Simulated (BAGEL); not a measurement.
**FCI/STO-3G (density fitting with cc-pvqz-jkfit) run of PH2 (SMILES [PH2])**

What is the vertical doublet–quartet gap of PH2 at FCI/STO-3G (density fitting with cc-pvqz-jkfit)? 

The calculation is run with BAGEL 1.2.2.

3 further runs of the same task are left out: 1 that didn't finish, 2 set aside as unsound or not needed.

## (1) The structure to begin with

The species is PH2 (3 atoms), meant as a doublet with charge 0. As SMILES, `[PH2]`. The shape is that of a PBE0-D4/def2-TZVP optimisation.

Bond lengths: P1–H2 1.424 Å, P1–H3 1.424 Å. Angles: H2–P1–H3 91.5°.

## (2) The energy at FCI/STO-3G (density fitting with cc-pvqz-jkfit)

calc.json reads:

```json
{ "bagel": [

{
  "title": "molecule",
  "basis": "sto-3g",
  "df_basis": "cc-pvqz-jkfit",
  "angstrom": true,
  "geometry": [
    { "atom": "P", "xyz": [    0.525730,   -0.309370,    0.258210 ] },
    { "atom": "H", "xyz": [    0.114640,    1.051490,    0.176750 ] },
    { "atom": "H", "xyz": [   -0.640370,   -0.742120,   -0.434970 ] }
  ]
},
{ "title": "hf", "charge": 1 },
{ "title": "fci", "nstate": 1, "ncore": 5, "nspin": 1 }

]}
```

Run with:

```bash
$ BAGEL_NUM_THREADS=1 BAGEL calc.json > calc.out
```

Output:

```text
* using 1 threads per process

  ===============================================================
  ===============================================================

  *** Geometry ***

  { "atom" : "P", "xyz" : [      0.993486,     -0.584625,      0.487946 ] },
  { "atom" : "H", "xyz" : [      0.216638,      1.987028,      0.334009 ] },
  { "atom" : "H", "xyz" : [     -1.210124,     -1.402404,     -0.821974 ] },

  Number of auxiliary basis functions:      250

  Since a DF basis is specified, we compute 2- and 3-index integrals:
    o Being stored without compression. Storage requirement is 0.000 GB

  Number of basis functions:       11
  Number of electrons      :       17

    * METHOD: MOLECULE                             0.03

  *** RHF ***

  === Nuclear Repulsion ===
    11.4083856825

      * DIIS with orbital gradients will be used.

  === RHF iteration (sto-3g) ===
      0       -337.76228385          0.01644490           0.00
      1       -337.77615253          0.00154308           0.00
      2       -337.77623701          0.00033408           0.00
      3       -337.77624732          0.00006748           0.00
      4       -337.77624784          0.00000217           0.00
      5       -337.77624784          0.00000018           0.00
      6       -337.77624784          0.00000002           0.00
      7       -337.77624784          0.00000000           0.00
    * SCF iteration converged.

    * Permanent dipole moment:
           (    0.370529,    -0.218041,     0.181986) a.u.

    * METHOD: HF                                   0.03

  ---------------------------
        FCI calculation
  ---------------------------

  Performs exactly the same way as Knowles & Handy 1984 CPL

  o alpha-beta strings
      length:            35
  o size of the space
      determinant space:  300
      spin-adapted space: 210

  o single displacement lists (alpha)
      length:           180
  o single displacement lists (beta)
      length:           240

     guess   0:   closed 111...               open ...1..

  === FCI iteration ===

      0  0      -338.00472069     1.61e-02      0.00
      1  0      -338.06707793     4.83e-03      0.00
      2  0      -338.07138882     8.87e-04      0.00
      3  0      -338.07155645     2.54e-04      0.00
      4  0      -338.07156929     5.35e-05      0.00
      5  0      -338.07156980     9.56e-06      0.00
      6  0      -338.07156982     1.65e-06      0.00
      7  0      -338.07156982     2.72e-07      0.00
      8  0      -338.07156982     5.46e-08      0.00
      9  0      -338.07156982     1.15e-08      0.00
     10  0      -338.07156982     1.82e-09      0.00
     11  0      -338.07156982     2.85e-10      0.00
     12  0 *    -338.07156982     5.23e-11      0.00

     * ci vector, state   0, <S^2> = 0.7500
       222a..     0.9691595823
       2a2ab.     0.0971390071
       2.2a2.     0.0754996878
       22aa.b    -0.0702701916
       22ba.a     0.0690996743
       22.a2.     0.0667330220
       a22a.b     0.0647433584
       2b2aa.    -0.0595220804
       2.2a.2     0.0538926115

    * METHOD: FCI                                  0.00

  ===============================================================
```

Wall time 0.22 s (1 thread of Arm Neoverse V2, shared host).

## (3) The quartet

fci.json reads:

```json
{ "bagel": [

{
  "title": "molecule",
  "basis": "sto-3g",
  "df_basis": "cc-pvqz-jkfit",
  "angstrom": "true",
  "geometry": [
    { "atom": "P", "xyz": [    0.525730,   -0.309370,    0.258210 ] },
    { "atom": "H", "xyz": [    0.114640,    1.051490,    0.176750 ] },
    { "atom": "H", "xyz": [   -0.640370,   -0.742120,   -0.434970 ] }
  ]
},
{
  "title": "hf",
  "charge": 1
},
{
  "title": "fci",
  "nstate": 1,
  "charge": 0,
  "ncore": 5,
  "nspin": 3
}

]}
```

Run with:

```bash
$ BAGEL_NUM_THREADS=1 BAGEL fci.json > fci.out
```

Output:

```text
* using 1 threads per process

  ===============================================================
  ===============================================================

  *** Geometry ***

  { "atom" : "P", "xyz" : [      0.993486,     -0.584625,      0.487946 ] },
  { "atom" : "H", "xyz" : [      0.216638,      1.987028,      0.334009 ] },
  { "atom" : "H", "xyz" : [     -1.210124,     -1.402404,     -0.821974 ] },

  Number of auxiliary basis functions:      250

  Since a DF basis is specified, we compute 2- and 3-index integrals:
    o Being stored without compression. Storage requirement is 0.000 GB

  Number of basis functions:       11
  Number of electrons      :       17

    * METHOD: MOLECULE                             0.03

  *** RHF ***

  === Nuclear Repulsion ===
    11.4083856825

      * DIIS with orbital gradients will be used.

  === RHF iteration (sto-3g) ===
      0       -337.76228385          0.01644490           0.00
      1       -337.77615253          0.00154308           0.00
      2       -337.77623701          0.00033408           0.00
      3       -337.77624732          0.00006748           0.00
      4       -337.77624784          0.00000217           0.00
      5       -337.77624784          0.00000018           0.00
      6       -337.77624784          0.00000002           0.00
      7       -337.77624784          0.00000000           0.00
    * SCF iteration converged.

    * Permanent dipole moment:
           (    0.370529,    -0.218041,     0.181986) a.u.

    * METHOD: HF                                   0.03

  ---------------------------
        FCI calculation
  ---------------------------

  Performs exactly the same way as Knowles & Handy 1984 CPL

  o alpha-beta strings
      length:            21
  o size of the space
      determinant space:  90
      spin-adapted space: 84

  o single displacement lists (alpha)
      length:            60
  o single displacement lists (beta)
      length:           150

     guess   0:   closed 11....               open ..111.

  === FCI iteration ===

      0  0      -337.67270862     2.13e-02      0.00
      1  0      -337.71706115     6.70e-03      0.00
      2  0      -337.72081304     1.53e-03      0.00
      3  0      -337.72118630     5.04e-04      0.00
      4  0      -337.72121173     1.02e-04      0.00
      5  0      -337.72121241     1.87e-05      0.00
      6  0      -337.72121244     4.01e-06      0.00
      7  0      -337.72121244     1.00e-06      0.00
      8  0      -337.72121244     1.08e-07      0.00
      9  0      -337.72121244     1.98e-08      0.00
     10  0      -337.72121244     5.05e-09      0.00
     11  0      -337.72121244     2.92e-09      0.00
     12  0      -337.72121244     2.42e-09      0.00
     13  0      -337.72121244     7.88e-10      0.00
     14  0      -337.72121244     1.11e-10      0.00
     15  0 *    -337.72121244     1.72e-11      0.00

     * ci vector, state   0, <S^2> = 3.7500
       22aaa.    -0.9538629534
       2a2a.a     0.2359094759
       2aaa.2    -0.0985148871
       2.aaa2    -0.0638563706
       2a.a2a     0.0633152205
       22.aaa     0.0500164115

    * METHOD: FCI                                  0.00

  ===============================================================
```

Run time: 0.22 s. Hardware: 1 thread of Arm Neoverse V2, shared host.

## (4) Results

At FCI/STO-3G (density fitting with cc-pvqz-jkfit), 5 core orbitals frozen:

| quantity | value |
| --- | --- |
| doublet: total energy | -338.07157 Eh |
| quartet: total energy | -337.72121 Eh |
| vertical energy of the quartet above the doublet | 9.534 eV |

**Reading.** At this shape the quartet lies 9.53 eV (220 kcal/mol) above the doublet. In a minimal basis such a difference can be off by several eV, whatever the method.
